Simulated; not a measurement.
Candidate structures of Li, relaxed level by level: Li (Fm-3m, No. 225, 1 atom in the cell; start mp-51; another form than the element's usual one); Li (R-3m, No. 166, 3 atoms in the cell; start mp-1018134; another form than the element's usual one); Li (model structure, started from the diamond type, Fd-3m, No. 227, 2 atoms in the cell); bcc Li. Levels: LDA (plane waves, PAW), PBE (PAW), PBEsol (plane waves, PAW), r²SCAN (plane waves, PAW).

Q: Rank the structures in energy at 0 K, level by level.

A: Lowest: LDA, Li (R-3m, No. 166, 3 atoms in the cell; start mp-1018134; another form than the element's usual one) (within 10 meV/atom of Li (Fm-3m, No. 225, 1 atom in the cell; start mp-51; another form than the element's usual one), too close to call); PBE, Li (R-3m, No. 166, 3 atoms in the cell; start mp-1018134; another form than the element's usual one) (within 10 meV/atom of Li (Fm-3m, No. 225, 1 atom in the cell; start mp-51; another form than the element's usual one), too close to call); PBEsol, Li (R-3m, No. 166, 3 atoms in the cell; start mp-1018134; another form than the element's usual one) (within 10 meV/atom of Li (Fm-3m, No. 225, 1 atom in the cell; start mp-51; another form than the element's usual one), too close to call); r²SCAN, Li (R-3m, No. 166, 3 atoms in the cell; start mp-1018134; another form than the element's usual one) (within 10 meV/atom of Li (Fm-3m, No. 225, 1 atom in the cell; start mp-51; another form than the element's usual one), too close to call). bcc Li is also within 2 meV/atom of the lowest at every level, so the order of these three structures is too close to call; only the diamond type is clearly higher. Energies above the lowest of these candidates, meV/atom:

```csv
structure,LDA,PBE,PBEsol,r²SCAN
"Li (R-3m, No. 166, 3 atoms in the cell; start mp-1018134; another form than the element's usual one)",0,0,0,0
"Li (Fm-3m, No. 225, 1 atom in the cell; start mp-51; another form than the element's usual one)",0,0,0,0
bcc Li,2,2,2,1
"Li (model structure, started from the diamond type, Fd-3m, No. 227, 2 atoms in the cell)",525,516,519,526
```

Built from the bcc prototype: bcc Li.

Static-lattice energies; unlike cells have unlike k meshes, which leaves some meV/atom of uncertainty, and other structures than these can lie lower.

Note: the relaxation could not lower the start's symmetry, so the cell can be a saddle point above a distorted one.

A model structure was made by putting elements into a prototype or built by hand; it is no filed structure, need not be a known phase, and can be a saddle point held by its symmetry.

A start named mp-… is a Materials Project structure, which need not be a measured phase.
